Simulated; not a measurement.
Pulling on the B1–F2 bond in BF (multiplicity 1 held). Energies count from the point at 1.265 Å.


```
level                                 energy at R = 5.060 Å (kcal/mol)  minus FCI/6-31G  cost
------------------------------------  --------------------------------  ---------------  ----
R-HF/6-31G                                                      223.36            77.86     -
U-HF/6-31G                                                      110.88           -34.62     -
R-MP2/6-31G                                                     183.28            37.78     -
U-MP2/6-31G                                                     151.54             6.04     -
R-SCS-MP2/6-31G                                                 174.22            28.72     -
U-SCS-MP2/6-31G                                                 148.32             2.82     -
R-CCSD/6-31G                                                    154.28             8.78     -
U-CCSD/6-31G                                                    143.20            -2.29     -
R-CCSD(T)/6-31G                                                -277.64          -423.14    ×1
U-CCSD(T)/6-31G                                                 145.27            -0.23     -
R-CCSDT/6-31G                                                   145.57             0.07     -
R-CCSDT(Q)/6-31G                                                152.90             7.41    ×5
CASSCF(10,8)/6-31G                                              151.19             5.69     -
SC-NEVPT2 on CASSCF(10,8)/6-31G                                 146.62             1.12     -
FIC-NEVPT4(SD) on CASSCF(10,8)/6-31G                            143.26            -2.24     -
FIC-MRCISD on CASSCF(10,8)/6-31G                                142.02            -3.48     -
FIC-MRCISD+Q on CASSCF(10,8)/6-31G                              140.07            -5.43     -
FCI/6-31G                                                       145.50             0.00     -
```

 Full CI is exact for the correlated electrons in its own basis alone.

The rows run from -277.64 (R-CCSD(T)/6-31G) to 223.36 kcal/mol (R-HF/6-31G). With the bond stretched this far, R-CCSD ends too high (154.28 kcal/mol) and R-CCSD(T) has turned over and collapsed (-277.64 kcal/mol): these are failures of the methods on a closed-shell reference, not the bond's true energy, which full CI puts at 145.50 kcal/mol in this basis.

Restricted levels (R-, RO-) in cc, def2 and unpolarised 6-31G sets keep to the state of the molecule at rest. Unrestricted levels (U-) break spin symmetry where that is lower. Active spaces are followed from rest. Full CI gives the lowest state of the spin. Levels need not reach the same state.

Frozen-core correlation.

Doubts at one or more of the structures used: a restricted determinant that unrestricted orbitals would lower (R-HF/6-31G, R-MP2/6-31G, R-SCS-MP2/6-31G, R-CCSD/6-31G, R-CCSD(T)/6-31G, R-CCSDT/6-31G, R-CCSDT(Q)/6-31G); a spin-contaminated determinant (U-HF/6-31G, U-MP2/6-31G, U-SCS-MP2/6-31G, U-CCSD/6-31G, U-CCSD(T)/6-31G); other coupled-cluster roots lie near (R-CCSD/6-31G, R-CCSD(T)/6-31G, R-CCSDT/6-31G, R-CCSDT(Q)/6-31G); T1 above 0.05 (R-CCSD/6-31G, R-CCSD(T)/6-31G, R-CCSDT/6-31G, R-CCSDT(Q)/6-31G).

Codes used: unnamed code (Gaussian basis) for Hartree–Fock, density functionals and correlated methods. Values without a source in brackets are computed.

Costs are rough ratios of core time to R-CCSD(T)/6-31G (about 0.4 s over the structures, on one shared machine); a dash marks a level with no comparable run of its own.

The program is an electronic-structure code.
